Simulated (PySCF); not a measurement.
Species: trifluoroethylene, C2HF3.
Numbering: `[F:1][CH:2]=[C:3]([F:4])[F:5]` (hydrogens: H6 on C2)

Structure used (PBE0-D3(BJ)/def2-SVP), in Å, numbered top down from 1:
```xyz
6
C2HF3 angstrom
F      0.9911    1.4613    0.1465
C      0.6715    0.1754    0.0669
C     -0.5935   -0.2139   -0.0617
F     -1.6220    0.5892   -0.1230
F     -0.9423   -1.4743   -0.1414
H      1.4951   -0.5376    0.1127
```

The closed-shell ground state was solved at several levels (PySCF, density fitting, gas phase, non-relativistic).

```json
{"level": "PBE0/6-31G*", "basis functions": "72", "HOMO (eV)": "-7.05", "LUMO (eV)": "1.10", "gap (eV)": "8.15", "dipole (D)": "1.11"}
{"level": "HF/pcSseg-2", "basis functions": "194", "HOMO (eV)": "-10.70", "LUMO (eV)": "2.97", "gap (eV)": "13.67", "dipole (D)": "1.46"}
{"level": "LDA/def2-SVPD", "basis functions": "117", "HOMO (eV)": "-6.48", "LUMO (eV)": "-0.97", "gap (eV)": "5.51", "dipole (D)": "1.18"}
{"level": "B3LYP/def2-SVPD", "basis functions": "117", "HOMO (eV)": "-7.48", "LUMO (eV)": "0.01", "gap (eV)": "7.49", "dipole (D)": "1.26"}
{"level": "PBE0/def2-TZVP", "basis functions": "161", "HOMO (eV)": "-7.49", "LUMO (eV)": "0.58", "gap (eV)": "8.07", "dipole (D)": "1.19"}
{"level": "B3LYP/pcSseg-2", "basis functions": "194", "HOMO (eV)": "-7.37", "LUMO (eV)": "0.15", "gap (eV)": "7.52", "dipole (D)": "1.24"}
{"level": "CAM-B3LYP/def2-SVPD", "basis functions": "117", "HOMO (eV)": "-9.13", "LUMO (eV)": "1.11", "gap (eV)": "10.24", "dipole (D)": "1.31"}
{"level": "KT2/pcSseg-2", "basis functions": "194", "HOMO (eV)": "-6.21", "LUMO (eV)": "-0.50", "gap (eV)": "5.71", "dipole (D)": "1.13"}
{"level": "B97-2/pcSseg-2", "basis functions": "194", "HOMO (eV)": "-7.29", "LUMO (eV)": "0.42", "gap (eV)": "7.71", "dipole (D)": "1.22"}
{"level": "LC-wPBE/def2-SVPD", "basis functions": "117", "HOMO (eV)": "-10.43", "LUMO (eV)": "2.19", "gap (eV)": "12.62", "dipole (D)": "1.30"}
{"level": "LC-wPBE/pcSseg-2", "basis functions": "194", "HOMO (eV)": "-10.33", "LUMO (eV)": "2.72", "gap (eV)": "13.05", "dipole (D)": "1.29"}
{"level": "PBE/def2-SVPD", "basis functions": "117", "HOMO (eV)": "-6.26", "LUMO (eV)": "-0.69", "gap (eV)": "5.57", "dipole (D)": "1.13"}
{"level": "PBE0/6-31G", "basis functions": "47", "HOMO (eV)": "-7.53", "LUMO (eV)": "0.49", "gap (eV)": "8.02", "dipole (D)": "1.46"}
```

Task: Estimate the row for PBE0/def2-SVP, a basis of 75 functions; the other rows only guide the guess.

Result: HOMO -7.37 eV, LUMO 0.74 eV, gap 8.11 eV, dipole 1.18 D.

Task: Over all these levels, which gives the widest orbital gap and which the narrowest?

Result: HF/pcSseg-2 (Hartree–Fock, all exact exchange) has the widest, 13.67 eV, and LDA/def2-SVPD (LDA) the narrowest, 5.51 eV. Functional and basis both differ between the two, so the spread mixes both effects.

Task: How much does the basis alone move the frontier levels among the 4 PBE0 rows (the withheld one included)?

Result: The HOMO by 0.48 eV and the LUMO by 0.61 eV. By rising basis size (HOMO, LUMO in eV): 6-31G -7.53, 0.49; 6-31G* -7.05, 1.10; def2-SVP -7.37, 0.74; def2-TZVP -7.49, 0.58.

Task: In the pcSseg-2 basis, how does the gap go with the fixed share of exact exchange?

Result: KT2 (0 %) 5.71 eV; B3LYP (20 %) 7.52 eV; B97-2 (21 %) 7.71 eV; HF (100 %) 13.67 eV. Each rise in the share widens the gap here.

Task: How far do the dipole and the HOMO energy spread over the levels?

Result: The dipole runs from 1.11 to 1.46 D (mean 1.25 D) and the HOMO from -10.70 to -6.21 eV.

Cost: 14 timed runs behind this (inputs of 6 atoms) needed 3.6 to 28 s of wall time each (median 11 s), on one thread of Arm Neoverse N1 or Arm Neoverse V1. Among them: TDDFT PBE0/6-31G*, 3.6 s; HF/pcSseg-2 NMR shielding, 4.9 s; TDDFT LDA/def2-SVPD, 9.4 s; TDDFT PBE/def2-SVPD, 14 s; TDDFT LC-wPBE/def2-SVPD, 16 s; LC-wPBE/pcSseg-2 NMR shielding, 28 s. The times give a sense of scale, and aren't a controlled comparison. The hosts were shared, so the times are rough.
